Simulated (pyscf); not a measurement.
Optimised with ωB97X-D3(BJ)/def2-SVP in PySCF.

### Question
Estimate the classical barrier height and the reaction energy of HO–Hf–OH [singlet] → O=Hf=O + H₂ at ωB97M-D3(BJ)/def2-TZVP. The step runs on the singlet surface, breaks H–O, H–O and forms H–H; take the reactant's lowest minimum found as zero.

### Answer
ΔE‡ = 108.2 kcal/mol, ΔE = +58.0 kcal/mol. Zero-point energy shifts the barrier by -6.7 kcal/mol. It is an elimination, with an imaginary mode of 2885i cm⁻¹. The same reactants have a lower exit, to [O=Hf–OH]• + H• (no saddle counted: cutting one bond costs +72.7 kcal/mol at ωB97M-D3(BJ)/def2-TZVP, against +108.2 kcal/mol here). The other spin state of HO–Hf–OH [singlet] is not in these data. This is the saddle that the search found; another between the same sides may lie lower. One closed-shell reference is unstable to symmetry breaking; treat the single-reference values with care. Elements past Kr carry the def2 core potentials, without spin-orbit coupling.
